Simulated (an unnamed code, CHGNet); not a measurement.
For chalcopyrite AgInSe2, the machine-learned potential CHGNet 0.3.0 (trained on PBE and PBE+U data) gives:

- lattice parameter a = 6.218 Å
- lattice parameter c = 11.989 Å

### Question
What does r²SCAN (unnamed code, PAW) give for the same quantities?

### Answer

- lattice constant a: 6.153 Å (shrinks by 1.0 %)
- lattice parameter c: 11.866 Å (shrinks by 1.0 %)

Changes are worked out from the printed values.

Unless a cell is named, each level is at its own relaxed cell (CHGNet 0.3.0 28.97, r²SCAN 28.08 Å³/atom).

Caveats: the relaxation could not lower the start's symmetry, so the cell can be a saddle point above a distorted one (CHGNet 0.3.0). The unnamed code's density-functional and Hartree–Fock values are scalar-relativistic unless marked +SOC, with PAW data made under PBE.
